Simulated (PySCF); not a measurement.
C$_{2}$H$_{5}$O$_{2}$ (SMILES CC(=O)[OH2+]), charge +1, singlet, at the geometry of the source list; PySCF with HF/6-31G, TDA.

PySCF was given this input:
```python
from pyscf import gto, scf, tdscf

mol = gto.Mole()
mol.atom = '''
    C    -0.079431    0.610480   -0.069171
    O     0.086953    1.816004   -0.069171
    O    -1.315880    0.040884   -0.069171
    H    -1.947077    0.789502   -0.069171
    C     0.994345   -0.436828   -0.069171
    H     1.968758    0.047785   -0.069171
    H     0.889230   -1.072433    0.812576
    H     0.889230   -1.072433   -0.950918
    H    -1.486130   -0.722963    0.553366
'''
mol.basis = '6-31g'
mol.charge = 1
mol.spin = 0
mol.verbose = 4
mol.build()

mf = scf.RHF(mol)
mf.kernel()
td = mf.TDA()
td.nstates = 5
td.kernel()
td.analyze()
```

It wrote (shortened):

```
PySCF version 2.14.0

[INPUT] verbose = 4
[INPUT] num. atoms = 9
[INPUT] num. electrons = 32
[INPUT] charge = 1
[INPUT] spin (= nelec alpha-beta = 2S) = 0
[INPUT] symmetry False subgroup None
[INPUT] Mole.unit = angstrom
[INPUT] Symbol           X                Y                Z      unit          X                Y                Z       unit  Magmom
[INPUT]  1 C     -0.079431000000   0.610480000000  -0.069171000000 AA   -0.150102835800   1.153640004524  -0.130714245762 Bohr   0.0
[INPUT]  2 O      0.086953000000   1.816004000000  -0.069171000000 AA    0.164317355709   3.431750201115  -0.130714245762 Bohr   0.0
[INPUT]  3 O     -1.315880000000   0.040884000000  -0.069171000000 AA   -2.486652812793   0.077259562877  -0.130714245762 Bohr   0.0
[INPUT]  4 H     -1.947077000000   0.789502000000  -0.069171000000 AA   -3.679442273440   1.491942554796  -0.130714245762 Bohr   0.0
[INPUT]  5 C      0.994345000000  -0.436828000000  -0.069171000000 AA    1.879039723331  -0.825485283542  -0.130714245762 Bohr   0.0
[INPUT]  6 H      1.968758000000   0.047785000000  -0.069171000000 AA    3.720413425546   0.090300562862  -0.130714245762 Bohr   0.0
[INPUT]  7 H      0.889230000000  -1.072433000000   0.812576000000 AA    1.680401161747  -2.026604656946   1.535546095395 Bohr   0.0
[INPUT]  8 H      0.889230000000  -1.072433000000  -0.950918000000 AA    1.680401161747  -2.026604656946  -1.796974586919 Bohr   0.0
[INPUT]  9 H     -1.486130000000  -0.722963000000   0.553366000000 AA   -2.808378685500  -1.366202068194   1.045710186646 Bohr   0.0

nuclear repulsion = 129.972261598038
number of shells = 30
number of NR pGTOs = 108
number of NR cGTOs = 46
basis = 6-31g
ecp = {}

******** <class 'pyscf.scf.hf.RHF'> ********
method = RHF
initial guess = minao
damping factor = 0
level_shift factor = 0
DIIS = <class 'pyscf.scf.diis.CDIIS'>
diis_start_cycle = 1
diis_space = 8
diis_damp = 0
SCF conv_tol = 1e-09
SCF conv_tol_grad = None
SCF max_cycles = 50
direct_scf = True
direct_scf_tol = 1e-13
Set gradient conv threshold to 3.16228e-05
Initial guess from minao.
init E= -229.166592613116
  HOMO = -0.378762954500424  LUMO = 0.0473259563998845  gap/eV = 11.59447
cycle= 1 E= -227.742331011227  delta_E= 1.42  |g|= 0.839  |ddm|= 2.64
  HOMO = -0.601443621111533  LUMO = -0.170810828021012  gap/eV = 11.71812
cycle= 2 E= -227.813603905255  delta_E= -0.0713  |g|= 0.825  |ddm|= 1.72
  HOMO = -0.70974203041947  LUMO = -0.133437253373934  gap/eV = 15.68205
cycle= 3 E= -227.941638895567  delta_E= -0.128  |g|= 0.064  |ddm|= 0.768
  HOMO = -0.694459483503155  LUMO = -0.106642410876209  gap/eV = 15.99532
cycle= 4 E= -227.943735931098  delta_E= -0.0021  |g|= 0.0247  |ddm|= 0.124
  HOMO = -0.70486039613476  LUMO = -0.107255390169091  gap/eV = 16.26166
cycle= 5 E= -227.944096471291  delta_E= -0.000361  |g|= 0.0108  |ddm|= 0.0555
  HOMO = -0.706875835551934  LUMO = -0.106979691278091  gap/eV = 16.32401
cycle= 6 E= -227.944204216283  delta_E= -0.000108  |g|= 0.00407  |ddm|= 0.0415
  HOMO = -0.707446147335527  LUMO = -0.106541742878054  gap/eV = 16.35144
cycle= 7 E= -227.944213430001  delta_E= -9.21e-06  |g|= 0.00177  |ddm|= 0.00927
  HOMO = -0.707943001117839  LUMO = -0.106528978202279  gap/eV = 16.36531
cycle= 8 E= -227.944215099797  delta_E= -1.67e-06  |g|= 0.000341  |ddm|= 0.00464
  HOMO = -0.707969187487814  LUMO = -0.106552279601916  gap/eV = 16.36539
cycle= 9 E= -227.944215180061  delta_E= -8.03e-08  |g|= 7.23e-05  |ddm|= 0.000791
  HOMO = -0.707967536588281  LUMO = -0.106552289875344  gap/eV = 16.36534
cycle= 10 E= -227.944215185131  delta_E= -5.07e-09  |g|= 2.42e-05  |ddm|= 0.000209
  HOMO = -0.707967557834832  LUMO = -0.106552427593787  gap/eV = 16.36534
cycle= 11 E= -227.944215186012  delta_E= -8.81e-10  |g|= 1.08e-05  |ddm|= 8.4e-05
  HOMO = -0.707967590503008  LUMO = -0.106552476329665  gap/eV = 16.36534
Extra cycle  E= -227.94421518613  delta_E= -1.18e-10  |g|= 7.13e-06  |ddm|= 2.15e-05
converged SCF energy = -227.94421518613

******** <class 'pyscf.tdscf.rhf.TDA'> for <class 'pyscf.scf.hf.RHF'> ********
nstates = 5 singlet
deg_eia_thresh = 1.000e-03
wfnsym = None
conv_tol = 1e-05
eigh lindep = 1e-12
eigh level_shift = 0
eigh max_cycle = 100

Excitation energies (eV)
[ 5.79840797  9.56184811  9.95801309 11.30093335 11.34214713]

** Singlet excitation energies and oscillator strengths **
Excited State   1:      5.79841 eV    213.82 nm  f=0.0032
      16 -> 17        0.44257
      16 -> 18        0.50907
Excited State   2:      9.56185 eV    129.67 nm  f=0.2317
      12 -> 17        0.14796
      13 -> 17        0.14428
      13 -> 18        0.12039
      15 -> 17        0.41115
      15 -> 18        0.35863
      16 -> 17       -0.17047
      16 -> 18        0.21417
Excited State   3:      9.95801 eV    124.51 nm  f=0.0317
      11 -> 17        0.13315
      11 -> 18        0.15624
      12 -> 17       -0.38806
      12 -> 18       -0.47390
      15 -> 17        0.11834
      15 -> 18        0.10515
      16 -> 17       -0.13743
Excited State   4:     11.30093 eV    109.71 nm  f=0.1427
      15 -> 17       -0.33383
      16 -> 17       -0.44567
      16 -> 18        0.37008
Excited State   5:     11.34215 eV    109.31 nm  f=0.0297
      10 -> 17        0.11072
      13 -> 17       -0.13419
      13 -> 18        0.14529
      15 -> 17       -0.33116
      15 -> 18        0.51222
      16 -> 17        0.14219
      16 -> 18       -0.12119

** Transition electric dipole moments (AU) **
state          X           Y           Z        Dip. S.      Osc.
  1        -0.0046      0.0144      0.1504      0.0229      0.0032
  2        -0.2440      0.9640     -0.0149      0.9890      0.2317
  3        -0.1203      0.3213      0.1114      0.1301      0.0317
  4        -0.4643     -0.5463      0.0351      0.5153      0.1427
  5        -0.0178      0.3250      0.0319      0.1070      0.0297

** Transition velocity dipole moments (imaginary part, AU) **
state          X           Y           Z        Dip. S.      Osc.
  1         0.0058      0.0037      0.0033      0.0001      0.0002
  2        -0.1087      0.0869     -0.0276      0.0201      0.0382
  3        -0.0436      0.0442      0.0685      0.0086      0.0156
  4        -0.1375     -0.0237      0.0278      0.0202      0.0325
  5        -0.0051      0.0344      0.0590      0.0047      0.0075

** Transition magnetic dipole moments (imaginary part, AU) **
state          X           Y           Z
  1         0.3347      0.8454      0.0320
  2         0.4425      0.0015     -0.2288
  3        -1.4255      0.0407     -0.0671
  4         0.2795     -0.0624     -0.3561
  5         0.3045     -0.1427      0.2058
```
